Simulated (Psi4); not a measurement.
# [CHO2]− (formate(1-)): B3LYP/cc-pVQZ (density fitting, sweep point 6)

Aim: the vertical ionisation energy of [CHO2]− (formate(1-)) at B3LYP/cc-pVQZ (density fitting, sweep point 6), from 2 runs. 

The calculation is run with Psi4 1.11.

### 1 Starting point

The species is [CHO2]− (4 atoms), meant as a singlet with charge -1. SMILES: `O=C[O-]`. The coordinates come from a PBE0-D4/def2-TZVPD relaxation.

Bond lengths: O1–C2 1.246 Å, C2–O3 1.246 Å, C2–H4 1.139 Å. Angles: O1–C2–O3 130.4°, O1–C2–H4 114.8°, O3–C2–H4 114.8°.

### 2 A single-point energy at B3LYP/cc-pVQZ (density fitting, sweep point 6)

Contents of input.in:

```
memory 1600 MB

molecule geom {
  -1 1
  O     -1.183780     0.021190     0.418310
  C     -0.008510    -0.020630     0.007780
  O      0.790720    -0.973690    -0.058790
  H      0.401570     0.973130    -0.367300
  units angstrom
  symmetry c1
}

set globals {
  basis cc-pVQZ
  reference rks
  puream true
  scf_type df
  dft_radial_points 99
  dft_spherical_points 590
}

result, w = energy('b3lyp', return_wfn=True)
```

Run with:

```sh
$ psi4 input.in input.out -n 1
```

input.out:

```text
[...]
  Running in c1 symmetry.
[...]
  Nuclear repulsion =   62.760027848885883
[...]
  Multiplicity = 1
[...]
  Nalpha       = 12
  Nbeta        = 12
[...]
    Number of basis functions: 195
[...]
   @DF-RKS iter   1:  -188.97989890622790   -3.16536e-01   4.64351e-03 ADIIS/DIIS
[...]
   @DF-RKS iter   8:  -189.29499000836236   -5.93008e-09   5.39572e-07 DIIS
[...]
    Orbital Energies [Eh]
    ---------------------
    Doubly Occupied:
       1A    -18.850283     2A    -18.850239     3A    -10.038246
       4A     -0.809385     5A     -0.727435     6A     -0.328156
       7A     -0.226547     8A     -0.193394     9A     -0.179293
      10A     -0.044035    11A     -0.031906    12A     -0.026025
[...]
  @DF-RKS Final Energy:  -189.29499000836236
   => Energetics <=
    Nuclear Repulsion Energy =             62.7600278488858834
    One-Electron Energy =                -390.0046244642467173
    Two-Electron Energy =                 156.7353192910423161
    DFT Exchange-Correlation Energy =     -18.7857126840438653
    Empirical Dispersion Energy =           0.0000000000000000
    VV10 Nonlocal Energy =                  0.0000000000000000
    Total Energy =                       -189.2949900083623618
[...]
 Multipole Moments:
 ------------------------------------------------------------------------------------
     Multipole            Electronic (a.u.)      Nuclear  (a.u.)        Total (a.u.)
 ------------------------------------------------------------------------------------
 L = 1.  Multiply by 2.5417464519 to convert [e a0] to [Debye]
 Dipole X            :         -0.3505657            0.5005258            0.1499602
 Dipole Y            :         -0.8499598            1.2129304            0.3629706
 Dipole Z            :          0.3207419           -0.4578112           -0.1370693
 Magnitude           :                                                    0.4159611
[...]
```

It took 11 s on 1 thread of Intel Xeon 6975P-C (Granite Rapids), shared host; peak memory 0.86 GiB.

### 3 Doublet neutral CHO2 at the same level

Contents of calc.dat:

```
memory 1600 MB

molecule {
  0 2
  O     -1.183780     0.021190     0.418310
  C     -0.008510    -0.020630     0.007780
  O      0.790720    -0.973690    -0.058790
  H      0.401570     0.973130    -0.367300
  symmetry c1
}

set {
  basis                cc-pVQZ
  reference            uks
  puream               true
  scf_type             df
  dft_radial_points    99
  dft_spherical_points 590
  maxiter              100
}

E, wfn = energy('b3lyp', return_wfn=True)
```

Run with:

```sh
$ psi4 -i calc.dat -o calc.out -n 1
```

calc.out:

```text
[...]
  Running in c1 symmetry.
[...]
  Nuclear repulsion =   62.760027848885883
[...]
  Multiplicity = 2
[...]
  Nalpha       = 12
  Nbeta        = 11
[...]
    Number of basis functions: 195
[...]
   @DF-UKS iter   1:  -189.03156636254312   -3.68203e-01   3.11624e-03 ADIIS/DIIS
[...]
   @DF-UKS iter   9:  -189.16377224359096   -1.29696e-07   5.56018e-07 DIIS
[...]
   @S^2 Observed:                7.570459127E-01
[...]
    Orbital Energies [Eh]
    ---------------------
    Alpha Occupied:
       1A    -19.197507     2A    -19.197490     3A    -10.347130
       4A     -1.140835     5A     -1.063576     6A     -0.653430
       7A     -0.541488     8A     -0.515686     9A     -0.486155
      10A     -0.368252    11A     -0.367970    12A     -0.359381
    Alpha Virtual:
      13A     -0.033836    14A      0.025280    15A      0.099572
      16A      0.129588    17A      0.180360    18A      0.239349
      19A      0.288877    20A      0.324083    21A      0.346825
      22A      0.368304    23A      0.395815    24A      0.405809
      25A      0.425139    26A      0.489362    27A      0.492533
[...]
  @DF-UKS Final Energy:  -189.16377224359096
   => Energetics <=
    Nuclear Repulsion Energy =             62.7600278488858834
    One-Electron Energy =                -382.6719101701900172
    Two-Electron Energy =                 149.2500680169492284
    DFT Exchange-Correlation Energy =     -18.5019579392360640
    Empirical Dispersion Energy =           0.0000000000000000
    VV10 Nonlocal Energy =                  0.0000000000000000
    Total Energy =                       -189.1637722435909552
[...]
 Multipole Moments:
 ------------------------------------------------------------------------------------
     Multipole            Electronic (a.u.)      Nuclear  (a.u.)        Total (a.u.)
 ------------------------------------------------------------------------------------
 L = 1.  Multiply by 2.5417464519 to convert [e a0] to [Debye]
 Dipole X            :         -0.2148308            0.5005258            0.2856950
 Dipole Y            :         -0.5204519            1.2129304            0.6924785
 Dipole Z            :          0.1964570           -0.4578112           -0.2613542
 Magnitude           :                                                    0.7933815
[...]
```

Wall time 20 s (1 thread of Intel Xeon 6975P-C (Granite Rapids), shared host); peak memory 0.87 GiB.

### 4 Summary of results

At B3LYP/cc-pVQZ (density fitting, sweep point 6):

| quantity | value |
| --- | --- |
| singlet [CHO2]−: total energy | -189.29499 Eh |
| singlet [CHO2]−: HOMO energy | -0.71 eV |
| singlet [CHO2]−: LUMO energy | 6.39 eV |
| singlet [CHO2]−: HOMO–LUMO gap (to an unbound level, set by the basis) | 7.10 eV |
| doublet neutral CHO2: total energy | -189.16377 Eh |
| doublet neutral CHO2: dipole moment | 2.02 D |
| doublet neutral CHO2: HOMO energy (highest over α and β) | -8.40 eV |
| doublet neutral CHO2: LUMO energy (lowest over α and β) | -6.50 eV |
| doublet neutral CHO2: ⟨S²⟩ | 0.757 |
| vertical detachment energy (to the doublet neutral) | 3.571 eV |

What this shows: Removing an electron at fixed nuclei costs 3.57 eV (82 kcal/mol). The negative HOMO energy of the first species, 0.71 eV, lies 2.86 eV below that difference.
